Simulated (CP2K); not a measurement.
# CHClF2 (difluorochloromethane): PM6

Aim: the vertical ionisation energy of CHClF2 (difluorochloromethane) at PM6, from 2 runs. 

The calculation is run with CP2K 2026.2.

8 further runs of the same task are left out: 6 that didn't finish, 2 set aside as unsound or not needed.

## Step 1: The structure to begin with

CHClF2: 5 atoms, total charge 0, spin state singlet. SMILES: `FC(F)Cl`. The coordinates come from a PBE0-D4/def2-TZVP relaxation.

Bond lengths: F1–C2 1.335 Å, C2–F3 1.335 Å, C2–Cl4 1.762 Å, C2–H5 1.091 Å. Angles: F1–C2–F3 108.2°, F1–C2–Cl4 109.8°, F3–C2–Cl4 109.7°, F1–C2–H5 110.0°, F3–C2–H5 110.0°, Cl4–C2–H5 109.1°.

## Step 2: The energy at PM6

Input file molecule.pdb:

```
HETATM    1 F    MOL A   1       0.039  -0.568   1.222  1.00  0.00           F
HETATM    2 C    MOL A   1       0.109   0.024   0.028  1.00  0.00           C
HETATM    3 F    MOL A   1       0.844  -0.746  -0.777  1.00  0.00           F
HETATM    4 Cl   MOL A   1      -1.511   0.209  -0.641  1.00  0.00          CL
HETATM    5 H    MOL A   1       0.569   1.008   0.126  1.00  0.00           H
END
```

Input file gas.inp:

```
&FORCE_EVAL
    METHOD Quickstep
    &DFT
        &QS
            METHOD PM6
            EPS_DEFAULT 1.0E-10
            &SE
                &COULOMB
                    CUTOFF [angstrom] 50
                    RC_RANGE [angstrom] 0
                &END COULOMB
                &EXCHANGE
                    CUTOFF [angstrom] 50
                    RC_RANGE [angstrom] 0
                &END EXCHANGE
            &END SE
        &END QS
        ! no periodic images
        &POISSON
            PERIODIC NONE
            POISSON_SOLVER ANALYTIC
        &END POISSON
        ! SCF settings
        &SCF
            SCF_GUESS ATOMIC
            EPS_SCF 1.0E-07
            MAX_SCF 150
            ADDED_MOS 4
            &DIAGONALIZATION
                ALGORITHM STANDARD
            &END DIAGONALIZATION
            &MIXING
                METHOD DIRECT_P_MIXING
                ALPHA 0.4
            &END MIXING
        &END SCF
        ! extra output
        &PRINT
            &MOMENTS
                PERIODIC F
                REFERENCE COM
                MAX_MOMENT 1
            &END MOMENTS
            &MO ON
                ENERGIES T
                OCCUPATION_NUMBERS T
                NDIGITS 6
                &EACH
                    QS_SCF 0
                &END EACH
                ADD_LAST NUMERIC
            &END MO
            &HIRSHFELD OFF
            &END HIRSHFELD
        &END PRINT
    &END DFT
    ! structure
    &SUBSYS
        &CELL
            ABC 10.4 9.8 10
            PERIODIC NONE
        &END CELL
        &TOPOLOGY
            COORD_FILE_NAME molecule.pdb
            COORD_FILE_FORMAT PDB
            CONN_FILE_FORMAT OFF
            &CENTER_COORDINATES
            &END CENTER_COORDINATES
        &END TOPOLOGY
    &END SUBSYS
&END FORCE_EVAL

&GLOBAL
    PROJECT gas
    RUN_TYPE ENERGY
    PRINT_LEVEL MEDIUM
&END GLOBAL
```

Run with:

```
OMP_NUM_THREADS=1 cp2k.psmp gas.inp > gas.out
```

Output:

```text
CP2K| version string:                                       CP2K version 2026.2
[...]
 GLOBAL| Method name                                                        CP2K
[...]
 GLOBAL| Run type                                                         ENERGY
[...]
                             - Atoms:                                          5
[...]
                             - Spherical basis functions:                     22
[...]
 Number of electrons:                                                         26
[...]
     1 P_Mix/Diag. 0.40E+00    0.0     0.73108637       -45.6389194864 -4.56E+01
[...]
    25 DIIS/Diag.  0.52E-07    0.0     0.00000005       -48.9921724610 -6.39E-14
  *** SCF run converged in    25 steps ***
  Core-core repulsion energy [eV]:                           1630.60046315859404
  Core Hamiltonian energy [eV]:                             -2198.77399295267014
  Two-electron integral energy [eV]:                        -1529.94256201591656
  Electronic energy [eV]:                                   -2963.74527396062831
  Total energy [eV]:                                        -1333.14481080203450
  Atomic reference energy [eV]:                              1328.23835057707129
  Heat of formation [kcal/mol]:                              -113.14566966758819
[...]
 SE_DIPOLE| Moment [Debye]         -0.72930006      -1.33046181      -0.17550982
 SE_DIPOLE| Derivative [a.u.]       0.00000000       0.00000000       0.00000000
 ENERGY| Total FORCE_EVAL ( QS ) energy [hartree]            -48.992172460969030
[...]
```

Run time: 0.28 s. Hardware: 1 thread of Arm Neoverse V1, shared host.

## Step 3: The doublet cation, same level

molecule.pdb is that of step 2.

Input file run.inp:

```
&GLOBAL
 PROJECT_NAME run
 RUN_TYPE ENERGY
 PRINT_LEVEL MEDIUM
&END GLOBAL

&FORCE_EVAL
 METHOD Quickstep
 &DFT
  CHARGE 1
  MULTIPLICITY 2
  SPIN_POLARIZED T
  &QS
   METHOD PM6
   EPS_DEFAULT 1.0E-10
   &SE
    &COULOMB
     CUTOFF [angstrom] 50
     RC_RANGE [angstrom] 0
    &END COULOMB
    &EXCHANGE
     CUTOFF [angstrom] 50
     RC_RANGE [angstrom] 0
    &END EXCHANGE
   &END SE
  &END QS
  ! isolated system
  &POISSON
   PERIODIC NONE
   POISSON_SOLVER ANALYTIC
  &END POISSON
  &SCF
   SCF_GUESS ATOMIC
   EPS_SCF 1.0E-07
   MAX_SCF 150
   ADDED_MOS 4
   &DIAGONALIZATION
    ALGORITHM STANDARD
   &END DIAGONALIZATION
   &MIXING
    METHOD DIRECT_P_MIXING
    ALPHA 0.4
   &END MIXING
  &END SCF
  &PRINT
   &MOMENTS
    PERIODIC F
    REFERENCE COM
    MAX_MOMENT 1
   &END MOMENTS
   &MO ON
    ENERGIES T
    OCCUPATION_NUMBERS T
    NDIGITS 6
    &EACH
     QS_SCF 0
    &END EACH
    ADD_LAST NUMERIC
   &END MO
   &HIRSHFELD OFF
   &END HIRSHFELD
  &END PRINT
 &END DFT
 &SUBSYS
  &CELL
   ABC 10.4 9.8 10
   PERIODIC NONE
  &END CELL
  &TOPOLOGY
   COORD_FILE_NAME molecule.pdb
   COORD_FILE_FORMAT PDB
   CONN_FILE_FORMAT OFF
   &CENTER_COORDINATES
   &END CENTER_COORDINATES
  &END TOPOLOGY
 &END SUBSYS
&END FORCE_EVAL
```

Run with:

```
OMP_NUM_THREADS=1 cp2k.psmp run.inp > run.out
```

Output:

```text
CP2K| version string:                                       CP2K version 2026.2
[...]
 GLOBAL| Method name                                                        CP2K
[...]
 GLOBAL| Run type                                                         ENERGY
[...]
                             - Atoms:                                          5
[...]
                             - Spherical basis functions:                     22
[...]
 Number of electrons:                                                         13
[...]
     1 P_Mix/Diag. 0.40E+00    0.0     0.37018824       -45.7652410083 -4.58E+01
[...]
    32 DIIS/Diag.  0.11E-06    0.0     0.00000005       -48.5713564413 -2.56E-13
  *** SCF run converged in    32 steps ***
  Core-core repulsion energy [eV]:                           1630.60046315859404
  Core Hamiltonian energy [eV]:                             -2134.19710456833991
  Two-electron integral energy [eV]:                        -1636.19436629625307
  Electronic energy [eV]:                                   -2952.29428771646690
  Total energy [eV]:                                        -1321.69382455787263
  Atomic reference energy [eV]:                              1328.23835057707129
  Heat of formation [kcal/mol]:                               150.92036726022960
[...]
 SE_DIPOLE| Moment [Debye]          2.91991163      -2.69907439       1.41598584
 SE_DIPOLE| Derivative [a.u.]       0.00000000       0.00000000       0.00000000
 ENERGY| Total FORCE_EVAL ( QS ) energy [hartree]            -48.571356441301475
[...]
```

Run time: 0.34 s. Hardware: 1 thread of Arm Neoverse V1, shared host.

## Step 4: Outcome

At PM6:

| quantity | value |
| --- | --- |
| singlet CHClF2: total energy | -48.99217 Eh |
| singlet CHClF2: dipole moment | 1.53 D |
| singlet CHClF2: HOMO energy | -11.69 eV |
| singlet CHClF2: LUMO energy | -0.24 eV |
| singlet CHClF2: HOMO–LUMO gap | 11.45 eV |
| singlet CHClF2: heat of formation | -113.1 kcal/mol |
| doublet cation: total energy | -48.57136 Eh |
| doublet cation: HOMO energy (highest over α and β) | -18.57 eV |
| doublet cation: LUMO energy (lowest over α and β) | -11.20 eV |
| doublet cation: heat of formation | 150.9 kcal/mol |
| vertical ionisation energy (to the doublet cation) | 11.451 eV |

**Reading.** Removing an electron at fixed nuclei costs 11.45 eV (264 kcal/mol).
